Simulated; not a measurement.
in.yaml

```yaml
crystal:
  periodic: [false, false, false]
  atoms:
    - {symbol: B, position_ang: [0.000000, 0.000000, 0.712764]}
    - {symbol: O, position_ang: [0.000000, 0.000000, -2.598236]}
    - {symbol: H, position_ang: [0.000000, 0.000000, 1.885471]}
basis:
  gaussian: {orbitals: cc-pVDZ}
correlation: {method: fic_mrcisd_q, electrons: valence, active_space: {window: {electrons: 2, orbitals: 2}, states: [{multiplicity: 1, weights: [1, 1]}], root: 2}}
```

```sh
$ dft run in.yaml --threads 1 --pin off --events-out ev --progress --plain --max-ram 2393MiB
```

(1) One thing in this input was set wrong on purpose, beside settings that are merely unusual. What is the gravest fault, and what does the program do?

Answers

(1) Root beyond the states. How the run ends: refused.
```
Error: the active space averages no state 2, counted from zero
```

The calculation behind this (3 atoms in its input) lasted 0.03 s of wall time on one thread of Intel Xeon Platinum 8259CL. The host was shared, so the time is rough. The program was a development build.
